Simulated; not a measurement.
Input file for the program: U-CCSD(T)/cc-pVTZ on C2H3N (SMILES CC#N), a point of a bond scan (R = 1.454 Å).

Input:
```yaml
crystal:
  periodic: [false, false, false]
  atoms:
    - {symbol: C, position_ang: [-1.17369403, 0.01011984, -0.01999254]}
    - {symbol: C, position_ang: [0.28044015, -0.00241802, 0.00477698]}
    - {symbol: N, position_ang: [1.42957878, -0.01232614, 0.02435124]}
    - {symbol: H, position_ang: [-1.54391131, -0.74150014, -0.71755971]}
    - {symbol: H, position_ang: [-1.56810199, -0.20775440, 0.97276452]}
    - {symbol: H, position_ang: [-1.53551495, 0.98932653, -0.33437015]}
basis:
  gaussian:
    orbitals: cc-pVTZ
correlation: {method: ccsd_t, electrons: outside_noble_gas}
scf: {omitted_lower_state_checks: [cluster_reference]}
magnetization: {spin_polarized: true, initial_magnetization: 0}
```

The log:

```
WARN dft: RAYON_NUM_THREADS=1 ignored (pool sized by the plan → 1); use --threads N
Functional definition: HF
these checks for a lower state are left out or cut short: cluster_reference
integrals: 0.40 GiB planned
754 factors; integrals over basis functions are off by at most 1.2e-3 eV
mean field: 0.30 GiB planned
mean field evaluation 1: about -3588.5802 eV, gradient 2.2e1 eV
mean field evaluation 2: about -3588.5833 eV, gradient 2.2e1 eV
mean field evaluation 4: about -3591.1222 eV, gradient 3.0e0 eV
mean field evaluation 8: about -3591.1907 eV, gradient 3.9e-4 eV
mean field evaluation 16: about -3589.7222 eV, gradient 6.7e0 eV
mean field -3591.19072061 eV, -131.9738247857 hartree, gradient 3.5e-6 eV, S^2 0.000000; 2 other end points of the search recorded, 0 dependent functions left out
3 core orbitals not correlated
reference -3591.19072061 eV, -131.9738247857 hartree; 8, 8 occupied and 121, 121 virtual orbitals, 754 factors
second order -13.99452893 eV of doubles, -0.00000000 eV of singles
coupled cluster: 1.03 GiB planned
cycle   1  -13.87921967 eV  change    1.2e-1 eV  update   9.1e-2
cycle   2  -14.29992160 eV  change   -4.2e-1 eV  update   2.8e-2
cycle   3  -14.38860194 eV  change   -8.9e-2 eV  update   1.2e-2
cycle   4  -14.38822143 eV  change    3.8e-4 eV  update   3.0e-3
cycle   5  -14.38913457 eV  change   -9.1e-4 eV  update   1.2e-3
cycle   6  -14.38908710 eV  change    4.7e-5 eV  update   2.7e-4
cycle   7  -14.38914478 eV  change   -5.8e-5 eV  update   7.2e-5
cycle   8  -14.38918252 eV  change   -3.8e-5 eV  update   1.9e-5
cycle   9  -14.38918509 eV  change   -2.6e-6 eV  update   5.8e-6
perturbative correction -0.67557296 eV, -0.0248268483 hartree
Total energy: -3606.25547865 eV, -132.5274444327 hartree
Checks for a lower state left out: cluster_reference
```

The run converged.

Cost: roughly 21 core-seconds.
